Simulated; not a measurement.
Input (SVWN5/def2-TZVPD):

Input:
```yaml
crystal:
  periodic: [false, false, false]
  atoms:
    - {symbol: O, position_ang: [0.32344914, 1.28933772, 0.33469062]}
    - {symbol: C, position_ang: [-0.06628347, 0.13205167, 0.02906921]}
    - {symbol: N, position_ang: [0.99352240, -0.76892505, -0.43544358]}
    - {symbol: C, position_ang: [-1.34549177, -0.39777089, 0.05614525]}
    - {symbol: H, position_ang: [0.80714627, -1.72470693, -0.15261941]}
    - {symbol: H, position_ang: [-1.55170757, -1.39883087, -0.30543238]}
    - {symbol: H, position_ang: [-2.18037315, 0.23739520, 0.32008866]}
    - {symbol: H, position_ang: [1.85333598, -0.45176843, -0.00274350]}
basis:
  gaussian:
    orbitals: def2-TZVPD
hamiltonian:
  xc: {name: SVWN5}
total_charge: -1
output: {forces: true}
```

Output:

```
WARN dft: RAYON_NUM_THREADS=4 ignored (pool sized by the plan → 4); use --threads N
Functional definition: SVWN5
integrals: 0.07 GiB planned
915 factors; their error is unknown
mean field: 0.73 GiB planned
mean field evaluation 1: about -5624.6266 eV, gradient 6.1e1 eV
mean field evaluation 2: about -5587.0781 eV, gradient 1.1e2 eV
mean field evaluation 4: about -5632.2283 eV, gradient 1.5e1 eV
mean field evaluation 8: about -5632.7349 eV, gradient 2.5e-1 eV
mean field evaluation 16: about -5632.7095 eV, gradient 7.8e-3 eV
mean field -5632.70951274 eV, -206.9982566057 hartree, gradient 3.6e-5 eV, S^2 0.000000; 0 other end points of the search recorded, 0 dependent functions left out
the calculation of the forces begins
reference -5632.70955762 eV, -206.9982582548 hartree; 16, 16 occupied and 171, 171 virtual orbitals, 915 factors
Total energy: -5632.70955762 eV, -206.9982582548 hartree
Atom 0 at     0.323449     1.289338     0.334691 Å, force    -0.019165    -0.100176    -0.032298 eV/Å
Atom 1 at    -0.066283     0.132052     0.029069 Å, force     0.190358    -0.288880    -0.117853 eV/Å
Atom 2 at     0.993522    -0.768925    -0.435444 Å, force    -0.622916     0.522124    -0.099854 eV/Å
Atom 3 at    -1.345492    -0.397771     0.056145 Å, force     0.497434     0.183506     0.015127 eV/Å
Atom 4 at     0.807146    -1.724707    -0.152619 Å, force    -0.136650    -0.431435     0.093282 eV/Å
Atom 5 at    -1.551708    -1.398831    -0.305432 Å, force    -0.034445    -0.336275    -0.130730 eV/Å
Atom 6 at    -2.180373     0.237395     0.320089 Å, force    -0.259344     0.232598     0.102898 eV/Å
Atom 7 at     1.853336    -0.451768    -0.002743 Å, force     0.384729     0.218537     0.169428 eV/Å
Dipole moment:     0.295024    -0.544497     0.024822 e Å
```
